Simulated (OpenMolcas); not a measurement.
**P2H4 (diphosphine) at 6 levels**

Wanted: a comparison of 6 runs (HF/STO-3G, UHF/STO-3G, B2PLYP/STO-3G, B3LYP/STO-3G, UB3LYP/STO-3G, CCSD(T)/STO-3G) of P2H4 (diphosphine). 

The calculation is run with OpenMolcas 26.06.

### Step 1. The system as given

The species is P2H4 (6 atoms), meant as a singlet with charge 0. As SMILES, `PP`. The P1–H3 distance was set to 2.133 Å, away from the relaxed value. At this shape a bond of the SMILES string is far longer than usual.

Bond lengths: P1–P2 2.227 Å, P1–H4 1.422 Å, P2–H5 1.422 Å, P2–H6 1.422 Å. Angles: P1–P2–H5 93.6°, P1–P2–H6 93.6°, P2–P1–H4 93.6°, H5–P2–H6 92.0°. A long bond or contact: P1–H3 2.133 Å.

### Step 2. A single-point energy at HF/STO-3G (run 1)

struct.xyz reads:

```xyz
6

P      0.796144    -0.812403    -0.595943
P      0.065844     1.285497    -0.435543
H     -0.497000    -1.521600     0.945000
H     -0.141056    -1.156503    -1.608543
H      0.933844     1.760997    -1.456543
H      0.997444     1.625997     0.583357
```

calc.input reads:

```
* H4P2 Hartree-Fock

&GATEWAY
 BasLib = $CurrDir
 Coord = struct.xyz
 Basis = STO-3G
 Group = NoSym

&SEWARD

&SCF
 Thresholds = 1e-10 1e-07 1e-07 1e-05
 PrOrbitals = 1 1
```

The basis set STO-3G is read from a file made from the Basis Set Exchange's data (not shown).

Launch:

```
$ export MOLCAS_MEM=1860
$ pymolcas calc.input > calc.log
```

Output:

```text
--- Start Module: gateway ---
[...]
--- Stop Module: gateway /rc=_RC_ALL_IS_WELL_ ---
--- Start Module: seward ---
[...]
      Basis functions           22
--- Stop Module: seward /rc=_RC_ALL_IS_WELL_ ---
--- Start Module: scf ---
[...]
       Convergence after  11 Iterations
[...]
::    Total SCF energy                               -675.9905898345
[...]
      Total spin, S                                     0.0000000000
[...]
      Total electronic charge=   34.000000
      Total            charge=   -0.000000
[...]
      Dipole Moment (debye):
      Origin of the operator (angstrom)=    0.4244    0.2329   -0.5077
                   X=  5.4667E-01               Y=  4.8636E-01               Z= -7.9784E-01           Total=  1.0826E+00
      Quadrupole Moment (debye*angstrom):
[...]
--- Stop Module: scf /rc=_RC_ALL_IS_WELL_ ---
[...]
```

It took 2 s on 1 thread of Intel Xeon Platinum 8375C at 2.90GHz (Ice Lake), shared host; peak memory 0.37 GiB.

### Step 3. A single-point energy at UHF/STO-3G (run 2)

struct.xyz is that of step 2.

calc.inp reads:

```
* H4P2 Hartree-Fock
&GATEWAY
BasLib
$CurrDir
Coord
struct.xyz
Basis
STO-3G
Group
NoSym
&SEWARD
&SCF
UHF
Thresholds
1e-10 1e-07 1e-07 1e-05
Scramble
0.25
PrOrbitals
1 1
```

The basis set STO-3G is read from a file made from the Basis Set Exchange's data (not shown).

Launch:

```
$ export MOLCAS_MEM=1860
$ pymolcas calc.inp > calc.log
```

Output:

```text
--- Start Module: gateway ---
[...]
--- Stop Module: gateway /rc=_RC_ALL_IS_WELL_ ---
--- Start Module: seward ---
[...]
      Basis functions           22
--- Stop Module: seward /rc=_RC_ALL_IS_WELL_ ---
--- Start Module: scf ---
[...]
       Convergence after  28 Iterations
[...]
::    Total SCF energy                               -676.0242215455
[...]
      Total spin, S                                     0.4661908731
[...]
      Total electronic charge=   34.000000
      Total            charge=   -0.000000
[...]
      Dipole Moment (debye):
      Origin of the operator (angstrom)=    0.4244    0.2329   -0.5077
                   X=  3.1393E-01               Y=  1.4022E-01               Z= -4.5483E-01           Total=  5.7016E-01
      Quadrupole Moment (debye*angstrom):
[...]
--- Stop Module: scf /rc=_RC_ALL_IS_WELL_ ---
[...]
```

It took 2.3 s on 1 thread of Intel Xeon Platinum 8375C at 2.90GHz (Ice Lake), shared host; peak memory 0.37 GiB.

Run 3 isn't shown in full; the table further down has it.

### Step 4. A single-point energy at B3LYP/STO-3G (run 4)

struct.xyz is that of step 3.

calc.inp reads:

```
>>> EXPORT MOLCAS_PRINT=2

&GATEWAY
  BasLib=$CurrDir
  Coord=struct.xyz
  Basis=STO-3G
  Group=NoSym

&SEWARD
  GridInput
  Grid=UltraFine
  End of Grid

&SCF
  KSDFT=B3LYP
  Thresholds=1e-10 1e-07 1e-07 1e-05
  PrOrbitals=1 1
```

The basis set STO-3G is read from a file made from the Basis Set Exchange's data (not shown).

Launch:

```
$ export MOLCAS_MEM=1860
$ pymolcas calc.inp > calc.log
```

Output:

```text
--- Start Module: gateway ---
[...]
--- Stop Module: gateway /rc=_RC_ALL_IS_WELL_ ---
--- Start Module: seward ---
[...]
      Basis functions           22
--- Stop Module: seward /rc=_RC_ALL_IS_WELL_ ---
--- Start Module: scf ---
[...]
       Convergence after  12 Iterations
[...]
::    Total KS-DFT energy                            -677.2634257631
[...]
      Total spin, S                                     0.0000000000
[...]
      Total electronic charge=   34.000000
      Total            charge=   -0.000000
[...]
      Dipole Moment (debye):
      Origin of the operator (angstrom)=    0.4244    0.2329   -0.5077
                   X=  5.3225E-01               Y=  4.3339E-01               Z= -7.2107E-01           Total=  9.9552E-01
      Quadrupole Moment (debye*angstrom):
[...]
--- Stop Module: scf /rc=_RC_ALL_IS_WELL_ ---
[...]
```

Wall time 5.1 s (1 thread of Intel Xeon Platinum 8375C at 2.90GHz (Ice Lake), shared host); peak memory 0.37 GiB.

Run 5 isn't shown in full; the table further down has it.

### Step 5. A single-point energy at CCSD(T)/STO-3G (Cholesky decomposition) (run 6)

struct.xyz is that of step 4.

calc.inp reads:

```
* H4P2 CCSD(T)

&GATEWAY
 BasLib=$CurrDir
 Coord=struct.xyz
 Basis=STO-3G
 Group=NoSym

&SEWARD
 High

&SCF
 Thresholds=1e-10 1e-07 1e-07 1e-05
 PrOrbitals=1 1

&CHCC
 Frozen=10
 Threshold=1e-08
 MaxIterations=80

&CHT3
 Frozen=10
```

The basis set STO-3G is read from a file made from the Basis Set Exchange's data (not shown).

Launch:

```
$ export MOLCAS_MEM=1860
$ pymolcas calc.inp > calc.log
```

Output:

```text
--- Start Module: gateway ---
[...]
--- Stop Module: gateway /rc=_RC_ALL_IS_WELL_ ---
[...]
      Basis functions           22
[...]
       Convergence after  11 Iterations
[...]
::    Total SCF energy                               -675.9905897951
[...]
      Total spin, S                                     0.0000000000
[...]
      Total electronic charge=   34.000000
      Total            charge=   -0.000000
[...]
      Dipole Moment (debye):
      Origin of the operator (angstrom)=    0.4244    0.2329   -0.5077
                   X=  5.4667E-01               Y=  4.8636E-01               Z= -7.9784E-01           Total=  1.0826E+00
      Quadrupole Moment (debye*angstrom):
[...]
--- Start Module: chcc ---
[...]
--- Stop Module: chcc /rc=_RC_ALL_IS_WELL_ ---
--- Start Module: cht3 ---
[...]
--- Stop Module: cht3 /rc=_RC_ALL_IS_WELL_ ---
[...]
```

Wall time 2.4 s (1 thread of Intel Xeon Platinum 8375C at 2.90GHz (Ice Lake), shared host); peak memory 0.16 GiB.

### Step 6. The series

```tsv
run	level	scramble	frozen core orbitals	energy (Eh)	dipole moment (D) of the reference	HOMO energy (eV)	LUMO energy (eV)	wall time
1	HF/STO-3G	–	–	-675.990590	1.08	-6.41	5.88	2 s
2	UHF/STO-3G	0.25	–	-676.024222	0.57	-6.45	7.06	2.3 s
3	B2PLYP/STO-3G	–	10	-676.926917	1.00	-4.79	3.31	4.5 s
4	B3LYP/STO-3G	–	–	-677.263426	1.00	-3.65	1.59	5.1 s
5	UB3LYP/STO-3G	0.25	–	-677.263426	1.00	-3.65	1.59	12 s
6	CCSD(T)/STO-3G (Cholesky decomposition)	–	10	-676.153021	1.08	-6.41	5.88	2.4 s
```

### Step 7. Results

| quantity | value |
| --- | --- |
| run 6: total energy | -676.15302 Eh |
| run 6: dipole moment (mean-field density) | 1.08 D |
| run 6: HOMO energy (Hartree–Fock orbitals) | -6.41 eV |
| run 6: LUMO energy (Hartree–Fock orbitals) | 5.88 eV |
| run 6: HOMO–LUMO gap (Hartree–Fock orbitals) | 12.29 eV |
| run 6: correlation energy (10 core orbitals frozen) | -162.4 mEh |
| run 6: (T) correction | -0.95 mEh |

In words: Over runs 1, 2, 3, 4, 5 the dipole moment (its size) runs from 0.57 D (UHF/STO-3G) to 1.08 D (HF/STO-3G). Over runs 1, 2, 3, 4, 5 the HOMO–LUMO gap runs from 5.24 eV (B3LYP/STO-3G) to 13.51 eV (UHF/STO-3G). For B2PLYP the log adds the whole second-order term; the table takes 0.27 of it, as the functional is defined. Totals of different functionals can't be ranked against each other. In runs 1, 2, 3, 4, 5, 6 the basis is minimal, so the values are rough. Spin contamination of the reference: run 2 ⟨S²⟩ = 0.68. Where it is this large, the reference is a mixture of spin states, and values that rest on it are in doubt. All runs together took 28 s, the longest 12 s.
